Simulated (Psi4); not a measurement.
# Si2NH6 (SMILES [SiH2]N[SiH3]), step by step, part 3 of 3

Psi4 1.11.

### Step 6. The singlet anion: a structure relaxation at CAM-B3LYP/def2-SVPD (density fitting) (run 5)

The input, job.in:

```
memory 1600 mb

molecule geom {
  -1 1
  Si    -1.212227     0.935637    -0.964899
  N      0.191437     0.625557     0.028023
  Si     0.623759    -0.831501     0.895346
  H     -1.620590    -0.356265    -1.591643
  H     -0.840494     1.938555    -2.010172
  H      0.773660     1.438100     0.209169
  H      1.996110    -1.277597     0.530036
  H     -0.363827    -1.873135     0.517353
  H      0.591443    -0.624751     2.369697
  symmetry c1
}

set globals {
  reference rks
  geom_maxiter 50
}

e_tot, wfn = optimize('cam-b3lyp/def2-SVPD', return_wfn=True)
```

Launch:

```sh
$ psi4 job.in job.out -n 1
```

job.out:

```text
Psi4 1.11 release

gradient() will perform analytic gradient computation.

   => Loading Basis Set <=

    Name: DEF2-SVPD
    Role: ORBITAL
    Keyword: BASIS

         ---------------------------------------------------------
                                   SCF
                              RKS Reference
                        1 Threads,   1525 MiB Core
         ---------------------------------------------------------

  ==> Geometry <==

    Molecular point group: c1
    Full point group: C1

    Geometry (in Angstrom), charge = -1, multiplicity = 1:

       Center              X                  Y                   Z               Mass
    ------------   -----------------  -----------------  -----------------  -----------------
         SI          -1.037994823675     0.792063738320    -0.944783713259    27.976926534650
         N            0.365669176325     0.481983738320     0.048138286741    14.003074004430
         SI           0.797991176325    -0.975074261680     0.915461286741    27.976926534650
[... 5 lines of this table left out ...]
         H            0.765675176325    -0.768324261680     2.389812286741     1.007825032230

  Running in c1 symmetry.

  Rotational constants: A =      0.92056  B =      0.10227  C =      0.09605 [cm^-1]
  Rotational constants: A =  27597.68774  B =   3066.00698  C =   2879.56194 [MHz]
  Nuclear repulsion =  146.181616562892117

  Charge       = -1
  Multiplicity = 1
  Electrons    = 42
  Nalpha       = 21
  Nbeta        = 21

  ==> Algorithm <==

  SCF Algorithm Type is DF.
  DIIS enabled.
  MOM disabled.
  Fractional occupation disabled.
  Guess Type is SAD.
  Energy threshold   = 1.00e-08
  Density threshold  = 1.00e-08
  Integral threshold = 1.00e-12

  ==> Primary Basis <==

  Basis Set: DEF2-SVPD
    Blend: DEF2-SVPD
    Number of shells: 52
    Number of basis functions: 116
    Number of Cartesian functions: 122
    Spherical Harmonics?: true
    Max angular momentum: 2

  ==> DFT Potential <==

   => LibXC <=

    Version 7.1.2

   => Composite Functional: CAM-B3LYP <=

    CAM-B3LYP Hyb-GGA Exchange-Correlation Functional

    Deriv               =              1
    GGA                 =           TRUE
    Meta                =          FALSE

    Exchange Hybrid     =           TRUE
    MP2 Hybrid          =          FALSE

   => Exchange Functionals <=

    0.3500         Becke 88 [omega = 0.3300]
    0.4600   Short-range recipe for B88 functional - erf [omega = 0.3300]

   => Exact (HF) Exchange <=

    0.4600            HF,LR [omega = 0.3300]
    0.1900               HF

   => Correlation Functionals <=

    0.1900   Vosko, Wilk & Nusair (VWN5)
    0.8100   Lee, Yang & Parr

   => LibXC Density Thresholds  <==

    XC_HYB_GGA_XC_CAM_B3LYP:  1.00E-14

   => Molecular Quadrature <=

    Radial Scheme          =       TREUTLER
    Pruning Scheme         =           NONE
    Nuclear Scheme         =       TREUTLER

    Blocking Scheme        =         OCTREE
    BS radius alpha        =              1
    Pruning alpha          =              1
    Radial Points          =             75
    Spherical Points       =            302
    Total Points           =         195328
    Total Blocks           =           1513
    Max Points             =            256
    Max Functions          =            115
    Weights Tolerance      =       1.00E-15

   => Loading Basis Set <=

    Name: (DEF2-SVPD AUX)
    Role: JKFIT
    Keyword: DF_BASIS_SCF

  ==> Integral Setup <==

  DFHelper Memory: AOs need 0.135 GiB; user supplied 0.545 GiB.
  SCF_SUBTYPE=INCORE selected. In-core MEM_DF algorithm will be used.
  Using in-core AOs.

  ==> MemDFJK: Density-Fitted J/K Matrices <==

    J tasked:                   Yes
    K tasked:                   Yes
    wK tasked:                  Yes
    Omega:                3.300E-01
    Memory [MiB]:               558
    Algorithm:                 Core
    Schwarz Cutoff:           1E-12
    Mask sparsity (%):       1.2782
    Fitting Condition:        1E-10

   => Auxiliary Basis Set <=

  Basis Set: (DEF2-SVPD AUX)
    Blend: DEF2-UNIVERSAL-JKFIT
    Number of shells: 137
    Number of basis functions: 441
    Number of Cartesian functions: 523
    Spherical Harmonics?: true
    Max angular momentum: 4

  Cached 100.0% of DFT collocation blocks in 0.573 [GiB].

  Minimum eigenvalue in the overlap matrix is 2.5561681181E-04.
  Reciprocal condition number of the overlap matrix is 3.0731682306E-05.
    Using symmetric orthogonalization.

  ==> Pre-Iterations <==

  SCF Guess: Superposition of Atomic Densities via on-the-fly atomic UHF (no occupation information).

   -------------------------
    Irrep   Nso     Nmo
   -------------------------
     A        116     116
   -------------------------
    Total     116     116
   -------------------------

  ==> Iterations <==

                           Total Energy        Delta E     RMS |[F,P]|

[... 1 line left out ...]
   @DF-RKS iter   1:  -636.81810327678306   -3.71740e-01   6.25913e-03 DIIS/ADIIS
[... 8 lines left out ...]
   @DF-RKS iter  10:  -637.09870243385421   -3.97779e-09   8.68947e-08 DIIS
[... 43 lines left out ...]
    DFT Exchange-Correlation Energy =     -38.4246728625935390
[... 144 lines left out ...]
	Measures of convergence in internal coordinates in au.
[... 151 lines left out ...]
   @DF-RKS iter   4:  -637.12265444817308   -1.47346e-04   3.85496e-05 DIIS
[... 14 lines left out ...]
    Final Occupation by Irrep:
[... 30 lines left out ...]
 Dipole X            :         -0.2382125            2.0788931            1.8406806
[... 203 lines left out ...]
                           Total Energy        Delta E     RMS |[F,P]|
[... 9 lines left out ...]
   @DF-RKS iter   8:  -637.12704462041449   -3.63218e-09   6.35193e-08 DIIS
[... 22 lines left out ...]
    DFT Exchange-Correlation Energy =     -38.3979757413835614
[... 112 lines left out ...]
	Measures of convergence in internal coordinates in au.
[... 102 lines left out ...]
   @DF-RKS iter   4:  -637.12731415553185   -2.23543e-06   4.00198e-06 DIIS
[... 22 lines left out ...]
    Nuclear Repulsion Energy =            143.2178679898708822
[... 22 lines left out ...]
 Dipole Z            :          1.1722520           -0.0601540            1.1120979
[... 204 lines left out ...]
   @DF-RKS iter   1:  -637.12747605255470   -6.03183e-03   1.08008e-04 DIIS/ADIIS
[... 8 lines left out ...]
  Energy and wave function converged.
[... 22 lines left out ...]
    Total Energy =                       -637.1277351503174486
[... 186 lines left out ...]
    Weights Tolerance      =       1.00E-15
[... 46 lines left out ...]
   @DF-RKS iter   7:  -637.05799368787109   -2.14067e-06   2.16942e-06 DIIS
[... 22 lines left out ...]
    One-Electron Energy =               -1149.6750947030250245
[... 64 lines left out ...]
    Weights Tolerance      =       1.00E-15
[... 168 lines left out ...]
   @DF-RKS iter   2:  -637.08739906223559    5.61411e-04   6.19144e-04 DIIS/ADIIS
[... 8 lines left out ...]
  Energy and wave function converged.
[... 22 lines left out ...]
    Total Energy =                       -637.0899144966623453
[... 186 lines left out ...]
    Weights Tolerance      =       1.00E-15
[... 46 lines left out ...]
   @DF-RKS iter   7:  -637.12321933050362   -2.65450e-07   8.44247e-07 DIIS
[... 22 lines left out ...]
    Two-Electron Energy =                 427.6994539022504682
[... 111 lines left out ...]
	                                 ==> Convergence Check <==
[... 167 lines left out ...]
    Weights Tolerance      =       1.00E-15
[... 28 lines left out ...]
   @DF-RKS iter   7:  -637.13598111559395   -4.13593e-10   3.10846e-08 DIIS
[... 22 lines left out ...]
    Empirical Dispersion Energy =           0.0000000000000000
[... 116 lines left out ...]
	   Step    Total Energy     Delta E     Max Force     RMS Force      Max Disp      RMS Disp
[... 110 lines left out ...]
   @DF-RKS iter   5:  -637.13599360265425   -1.09536e-07   4.09018e-07 DIIS
[... 22 lines left out ...]
    Two-Electron Energy =                 432.3319604601541641
[... 111 lines left out ...]
	                                 ==> Convergence Check <==
[... 103 lines left out ...]
   @DF-RKS iter   3:  -637.13600180071217   -5.05070e-06   1.31092e-05 DIIS
[... 22 lines left out ...]
    Nuclear Repulsion Energy =            144.6075911890961549
[... 22 lines left out ...]
 Dipole Z            :          0.8970035            0.6418132            1.5388167
[... 192 lines left out ...]
   @DF-RKS iter   1:  -637.13599878180412   -4.32194e-05   2.80142e-05 DIIS
[... 19 lines left out ...]
  @DF-RKS Final Energy:  -637.13600740792526
[... 25 lines left out ...]
 Dipole Y            :          2.4743223           -3.2688454           -0.7945231
[... 192 lines left out ...]
   @DF-RKS iter   0:  -637.13613880036792   -6.37136e+02   1.02774e-04
[... 14 lines left out ...]
    Final Occupation by Irrep:
[... 30 lines left out ...]
 Dipole X            :         -0.5102657            1.4723205            0.9620548
[... 191 lines left out ...]
                           Total Energy        Delta E     RMS |[F,P]|
[... 9 lines left out ...]
  Energy and wave function converged.
[... 19 lines left out ...]
    Virtual:

      22A      0.174892    23A      0.187326    24A      0.219713
      25A      0.229594    26A      0.238046    27A      0.252733
      28A      0.261665    29A      0.270163    30A      0.280032
[... 28 lines of this table left out ...]
     115A      3.033841   116A      3.628471

    Final Occupation by Irrep:
              A
    DOCC [    21 ]
    NA   [    21 ]
    NB   [    21 ]

  @DF-RKS Final Energy:  -637.13600857476354

   => Energetics <=

    Nuclear Repulsion Energy =            144.6566261060738157
    One-Electron Energy =               -1175.7826972166092219
    Two-Electron Energy =                 432.3862022701393357
    DFT Exchange-Correlation Energy =     -38.3961397343675301
    Empirical Dispersion Energy =           0.0000000000000000
    VV10 Nonlocal Energy =                  0.0000000000000000
    Total Energy =                       -637.1360085747635367

Computation Completed

Properties will be evaluated at   0.000000,   0.000000,   0.000000 [a0]

Properties computed using the SCF density matrix

 Multipole Moments:

 ------------------------------------------------------------------------------------
     Multipole            Electronic (a.u.)      Nuclear  (a.u.)        Total (a.u.)
 ------------------------------------------------------------------------------------

 L = 1.  Multiply by 2.5417464519 to convert [e a0] to [Debye]
 Dipole X            :         -0.5119617            1.4726959            0.9607341
 Dipole Y            :          2.4766534           -3.2707255           -0.7940721
 Dipole Z            :          0.8956746            0.6480957            1.5437702
 Magnitude           :                                                    1.9841339

 ------------------------------------------------------------------------------------

	total time  =          8 seconds =       0.13 minutes

         ------------------------------------------------------------
                                   SCF GRAD
         ------------------------------------------------------------

  ==> Geometry <==

    Molecular point group: c1
    Full point group: C1

    Geometry (in Angstrom), charge = -1, multiplicity = 1:

       Center              X                  Y                   Z               Mass
    ------------   -----------------  -----------------  -----------------  -----------------
         SI          -0.822132578140     0.974600201101    -1.074540192909    27.976926534650
         N            0.047383560749     0.448986654973     0.486927901571    14.003074004430
         SI           0.741753247955    -1.073779490683     0.805638446341    27.976926534650
[... 5 lines of this table left out ...]
         H            1.352514516392    -1.110458965690     2.185741501526     1.007825032230

  Nuclear repulsion =  144.656626106073816

   => Molecular Quadrature <=

    Radial Scheme          =       TREUTLER
    Pruning Scheme         =           NONE
    Nuclear Scheme         =       TREUTLER

    Blocking Scheme        =         OCTREE
    BS radius alpha        =              1
    Pruning alpha          =              1
    Radial Points          =             75
    Spherical Points       =            302
    Total Points           =         195279
    Total Blocks           =           1513
    Max Points             =            256
    Max Functions          =            115
    Weights Tolerance      =       1.00E-15

  -Total Gradient:
     Atom            X                  Y                   Z
    ------   -----------------  -----------------  -----------------
       1       -0.000011498977    -0.000012515491    -0.000024015007
       2       -0.000005526698    -0.000008000398    -0.000015486727
       3        0.000014462304     0.000005549126     0.000008008673
[... 5 lines of this table left out ...]
       9       -0.000012912546     0.000013494214    -0.000007545001

	total time  =          4 seconds =       0.07 minutes

    			-----------------------------------------

    			 OPTKING 3.0: for geometry optimizations

    			        with contributions from

    			-----------------------------------------

	                            ===> Fragment 1 <==

	 Z (Atomic Numbers)          Masses                          Geom
	      14.000000            27.976927         -1.55360541  1.84172746 -2.03058668
	       7.000000            14.003074          0.08954195  0.84846181  0.92016038
	      14.000000            27.976927          1.40171049 -2.02914916  1.52243602
[... 5 lines of this table left out ...]
	       1.000000             1.007825          2.55588202 -2.09846332  4.13045282

	 - Coordinate -           - BOHR/RAD -       - ANG/DEG -
	 R(1,2)           =         3.520429           1.862931
	 R(1,4)           =         2.922836           1.546698
	 R(1,5)           =         2.922929           1.546747
[... 26 lines of this table left out ...]
	 D(6,2,3,9)       =         0.003356           0.192296

	        --- Internal Coordinate Step in ANG or DEG, aJ/ANG or AJ/DEG ---
	-------------------------------------------------------------------------------
	           Coordinate      Previous         Force          Change          New
	           ----------      --------        ------          ------        ------
	               R(1,2)       1.86293       -0.00004       -0.00002       1.86291
	               R(1,4)       1.54670        0.00012        0.00005       1.54675
	               R(1,5)       1.54675        0.00009        0.00001       1.54676
[... 26 lines of this table left out ...]
	           D(6,2,3,9)       0.19230       -0.00000       -0.14629       0.04601
	-------------------------------------------------------------------------------

	                                 ==> Convergence Check <==

	Measures of convergence in internal coordinates in au.

	Criteria marked as inactive (o), active & met (*), and active & unmet ( ).

	----------------------------------------------------------------------------------------------
	   Step    Total Energy     Delta E     Max Force     RMS Force      Max Disp      RMS Disp
	----------------------------------------------------------------------------------------------
	  Convergence Criteria     1.00e-06 *    3.00e-04 *             o    1.20e-03 *             o
	----------------------------------------------------------------------------------------------
	    28    -637.13600857   -1.63e-07 *    2.26e-05 *    8.50e-06 o    2.55e-03      9.37e-04 o  ~
	----------------------------------------------------------------------------------------------

Next Geometry in Ang
	Fragment 1 (Ang)

	   Si  -0.8222523415   0.9744396627  -1.0744400986
	    N   0.0475968436   0.4491798158   0.4869407358
	   Si   0.7414905568  -1.0737942437   0.8056973496
[... 5 lines of this table left out ...]
	    H   1.3536339415  -1.1103818896   2.1852174097

    Final optimized geometry and variables:
    Molecular point group: c1
    Full point group: C1

    Geometry (in Angstrom), charge = -1, multiplicity = 1:

    SI          -0.822132578140     0.974600201101    -1.074540192909
    N            0.047383560749     0.448986654973     0.486927901571
    SI           0.741753247955    -1.073779490683     0.805638446341
[... 5 lines of this table left out ...]
    H            1.352514516392    -1.110458965690     2.185741501526

    Psi4 run time: 0:06:33.54

[set-up sections that repeat, and orbital energies of the middle runs, are left out above]
```

The script printed:

```text
Optimizer: Optimization complete!
```

It took 6.6 min on 1 thread of Intel Xeon Platinum 8259CL at 2.50GHz (Skylake/Cascade Lake), shared host; peak memory 1 GiB.

The path in brief:

```csv
step,energy from the first frame kept (eV),largest force (eV/Å)
0,0.0000,4.1669
2,-0.7712,0.3367
4,-0.7900,0.1169
6,0.2391,3.4316
8,-0.7876,0.2590
10,-0.6642,3.6286
12,-0.9323,0.4033
14,-0.9848,0.1803
16,-1.0019,0.1407
18,-1.0106,0.0456
20,-1.0130,0.0381
22,-1.0144,0.0253
24,-1.0150,0.0133
26,-1.0151,0.0041
27,-1.0152,0.0015
```

After the run. Bond lengths: Si1–N2 1.863 Å, N2–Si3 1.704 Å, Si1–H4 1.547 Å, Si1–H5 1.547 Å, N2–H6 1.010 Å, Si3–H7 1.501 Å, Si3–H8 1.501 Å, Si3–H9 1.510 Å. Some angles: Si1–N2–Si3 126.8°, Si1–N2–H6 115.3°, Si3–N2–H6 117.9°, N2–Si1–H4 97.6°, N2–Si1–H5 97.6°, N2–Si3–H7 114.6°, N2–Si3–H8 114.6°, N2–Si3–H9 111.0°, H4–Si1–H5 92.4°, H7–Si3–H8 104.6°.

### Step 7. What came out

The summary covers parts 1 to 3.

```
                                                                   quantity          value
                       run 1, UCAM-B3LYP/def2-SVPD: total energy at the end  -637.09068 Eh
                                 run 1, UCAM-B3LYP/def2-SVPD: dipole moment         0.98 D
            run 1, UCAM-B3LYP/def2-SVPD: HOMO energy (highest over α and β)       -6.72 eV
             run 1, UCAM-B3LYP/def2-SVPD: LUMO energy (lowest over α and β)       -1.03 eV
                                          run 1, UCAM-B3LYP/def2-SVPD: ⟨S²⟩          0.753
                                        singlet cation, run 2: total energy  -636.80792 Eh
                                         singlet cation, run 2: HOMO energy      -14.86 eV
                                         singlet cation, run 2: LUMO energy       -8.57 eV
                                       singlet cation, run 2: HOMO–LUMO gap        6.29 eV
                             singlet cation, run 3: total energy at the end  -636.84748 Eh
                                         singlet cation, run 3: HOMO energy      -15.18 eV
                                         singlet cation, run 3: LUMO energy       -6.71 eV
                                       singlet cation, run 3: HOMO–LUMO gap        8.48 eV
                                         singlet anion, run 4: total energy  -637.09869 Eh
                                          singlet anion, run 4: HOMO energy        0.53 eV
                                          singlet anion, run 4: LUMO energy        4.55 eV
singlet anion, run 4: HOMO–LUMO gap (to an unbound level, set by the basis)        4.02 eV
                              singlet anion, run 5: total energy at the end  -637.13601 Eh
                                          singlet anion, run 5: HOMO energy       -1.27 eV
                                          singlet anion, run 5: LUMO energy        4.76 eV
singlet anion, run 5: HOMO–LUMO gap (to an unbound level, set by the basis)        6.03 eV
     adiabatic electron affinity (to the singlet anion, no zero-point term)       1.233 eV
    adiabatic ionisation energy (to the singlet cation, no zero-point term)       6.618 eV
```

What this shows: The adiabatic electron affinity (to the singlet anion, no zero-point term) is 1.23 eV (119 kJ/mol). The adiabatic ionisation energy (to the singlet cation, no zero-point term) is 6.62 eV (639 kJ/mol). The optimisation (run 1, UCAM-B3LYP/def2-SVPD) took 6 steps and changed the energy by -0.011 eV. The optimisation (singlet cation, run 3) took 9 steps and changed the energy by -1.076 eV. The HOMO (singlet anion, run 4) lies at positive energy, 0.53 eV; only total energies tell whether the electron is bound. The optimisation (singlet anion, run 5) took 28 steps and changed the energy by -1.015 eV.
